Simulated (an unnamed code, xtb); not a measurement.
## Ranking isomers of C3H2O

3 gas-phase structures of C3H2O, found in a search over its isomers (lower ones may exist). Each was relaxed with GFN2-xTB:

A. `C#CC=O`, a singlet
B. `O=C1C=C1`, a singlet
C. `C=C=C=O`, a singlet

**Question.** Make a reasoned guess at their ranking by r2SCAN-D4/def2-SVP single-point energy.

**Answer.** Calculated order at r2SCAN-D4/def2-SVP: C (0.0), B (6.5), A (9.2) kcal/mol.

Energies above the lowest of each column, in kcal/mol; the last columns are at PBE0-D3(BJ)/def2-SVP geometries:

```
structure  GFN2-xTB  HF/STO-3G  r2SCAN-D4/def2-SVP  PBE0-D3(BJ)/def2-SVP  CCSD(T)/def2-TZVPP
        C       0.0       12.4                 0.0                   0.0                 0.0
        B       9.9       15.0                 6.5                   3.3                 7.1
        A       8.3        0.0                 9.2                   7.4                 0.4
```

CCSD(T)/def2-TZVPP has A and C within 1 kcal/mol of each other at the bottom, and every level picks one of them. CCSD(T)/def2-TZVPP orders those it was run on as C (0.0), A (0.4), B (7.1) kcal/mol. Less than 1 kcal/mol parts C and A, so the order within that pair means little.

Programs: unnamed code, xtb 6.7.1.

Wall-clock times with 6 atoms in the input: unnamed code (15 runs), 0.46 s to 2.2 min each. They ran on one thread of AMD EPYC (Zen 3). The hosts were shared, and the unnamed code was a development build.
